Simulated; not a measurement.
Two isomers of C4H7NO: A = `C=C(C=N)OC`, B = `COCCC#N`.

Program: an electronic-structure code. Geometries: PBE0-D4/def2-TZVP. ΔE: electronic, gas phase. CBS: MP2 limit from def2 TZ/QZ plus the TZ coupled-cluster correction, frozen cores. Functionals use def2-TZVPP. B3LYP here is the variant with VWN-RPA as its local correlation; programs differ in this. Each species was taken in one conformer, which may not be the lowest.

A:

Z-matrix (Å, degrees):
```
C
O 1 1.419
H 1 1.089 2 106.7
H 1 1.095 2 110.7 3 -119.0
H 1 1.095 2 111.5 3 119.4
C 2 1.366 1 113.9 3 -175.2
C 6 1.472 2 115.9 1 88.1
C 6 1.330 2 121.8 1 -94.7
N 7 1.265 6 125.9 2 4.5
H 7 1.093 6 115.4 2 -176.2
H 8 1.083 6 120.1 2 -177.5
H 8 1.083 6 121.3 2 1.3
H 9 1.024 7 109.3 6 0.6
```

B:

```xyz
13

C    -0.490    1.517   -0.847
O    -0.367    0.160   -1.184
C     0.663   -0.507   -0.522
C     0.402   -0.736    0.970
C    -0.809   -1.499    1.218
N    -1.765   -2.107    1.412
H    -0.847    1.663    0.180
H     0.466    2.046   -0.967
H    -1.221    1.951   -1.528
H     0.775   -1.471   -1.021
H     1.612    0.042   -0.617
H     0.330    0.215    1.505
H     1.251   -1.276    1.400
```

**Question.** Which isomer does CCSD(T)/CBS put lower? Give the gap. (Estimate.)

**Answer.** The calculation gave: B, by 63.9 kJ/mol.

**Question.** Give E(B) − E(A) in kJ/mol with ωB97M-V, B3LYP, B2PLYP, CCSD(T)/def2-TZVPP, PBE0-D4, HF/def2-TZVPP, B3LYP-D4. (An estimate is asked.)

**Answer.** The program gave: ωB97M-V -63.5, B3LYP -56.0, B2PLYP -66.9, CCSD(T)/def2-TZVPP -68.6, PBE0-D4 -53.4, HF/def2-TZVPP -79.1, B3LYP-D4 -52.5. None reverses the order clearly.

Largest T1 diagnostic: 0.012.

From PBE to PBE0 (25 % exact exchange), in def2-TZVPP and without D4, E(B) − E(A) moves by −6.3 kJ/mol. The D4 term adds +3.5 kJ/mol with B3LYP and +1.7 kJ/mol with PBE0; it sums over pairs of atoms, weighted by their polarisabilities, and B3LYP, whose exchange is more repulsive, gets the larger term.

Wall times of runs on species here (13 atoms): PBE0-D4/def2-TZVPP single point (2 runs), 1.7 to 3.3 s each; B3LYP-D4/def2-TZVPP single point (2 runs), 2.8 to 6 s each; wB97M-V/def2-TZVPP single point (2 runs), 5.5 to 14 s each; PBE0-D4/def2-TZVP relaxation (2 runs), 16 to 50 s each; PBE0-D4/def2-TZVP vibrational analysis, 3.8 min; CCSD(T)/def2-TZVPP single point (2 runs), 2.4 to 6.1 min each. They ran on 4 threads of Arm Neoverse V1 or Intel Xeon 6975P-C. The hosts were shared, so the times are rough. The program was a development build.
